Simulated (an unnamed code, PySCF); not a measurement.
This PySCF input computes a CCSD(T)/cc-pVDZ energy:

```python
from pyscf import gto, scf, mp, cc as ccmod

mol = gto.M(
    atom='''
    B    -0.00000000   -0.00000000   -0.20551333
    H     0.00000000    0.00000000    1.02756663
    ''',
    basis='cc-pvdz',
    charge=0,
    spin=0,
    verbose=4,
)

mf = scf.RHF(mol)
mf.conv_tol = 1e-10
mf.max_cycle = 100
mf.kernel()
mp2 = mp.MP2(mf, frozen=1).run()
cc = ccmod.CCSD(mf, frozen=1)
cc.max_cycle = 100
cc.kernel()
et = cc.ccsd_t()
print(f'E(CCSD(T)) = {cc.e_tot + et:.9f}')
```

### Question
Write an input for the same energy in the unnamed code and say what it gives.

### Answer

Unnamed-code input:
```yaml
crystal:
  periodic: [false, false, false]
  atoms:
    - {symbol: B, position_ang: [-0.00000000, -0.00000000, -0.20551333]}
    - {symbol: H, position_ang: [0.00000000, 0.00000000, 1.02756663]}
basis:
  gaussian:
    orbitals: cc-pVDZ
magnetization: {spin_polarized: false}
correlation: {method: ccsd_t, electrons: outside_noble_gas}
```
It gives -25.21466 Eh, and PySCF -25.21466 Eh, a difference of 0.00 mEh.
